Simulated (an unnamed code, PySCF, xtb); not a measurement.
Dimer: H2O (SMILES O) (first 3 atoms) with C2H4 (SMILES C=C); geometry from B3LYP-D3(BJ)/def2-TZVP.
(charge 0, multiplicity 1):
```xyz
9

O      0.1368     0.0734    -0.5066
H     -0.6768     0.5221    -0.7576
H      0.1165     0.0402     0.4589
C     -0.3149    -0.5844     2.8146
C      0.3134     0.5830     2.8648
H     -1.3944    -0.6533     2.8764
H      0.2248    -1.5182     2.7135
H      1.3930     0.6522     2.8070
H     -0.2267     1.5163     2.9696
```

Interaction energies are E(AB) − E(A) − E(B) at the monomers' geometry in the complex; basis-set methods are counterpoise corrected. Rows marked so take none.

Cores are frozen in the correlated methods. Rows in 6-31G* carry no dispersion term and start afresh at each structure (6-31G* with six Cartesian d functions).

Run with the unnamed code (Gaussian basis) for Hartree–Fock, density functionals and correlated methods; PySCF for 6-31G* rows; xtb for the GFN methods. Values without a source in brackets are computed.

One of these levels gives -2.67 kcal/mol for the interaction energy. Which?
A) M06-2X/6-31G* (no counterpoise)
B) GFN-FF
C) SVWN5/def2-TZVPPD
D) SCS-MP2/aug-cc-pVDZ

B, GFN-FF. The others give -4.50 (SVWN5/def2-TZVPPD), -3.48 (M06-2X/6-31G* (no counterpoise)), -1.60 (SCS-MP2/aug-cc-pVDZ)

The unnamed code is an electronic-structure program.
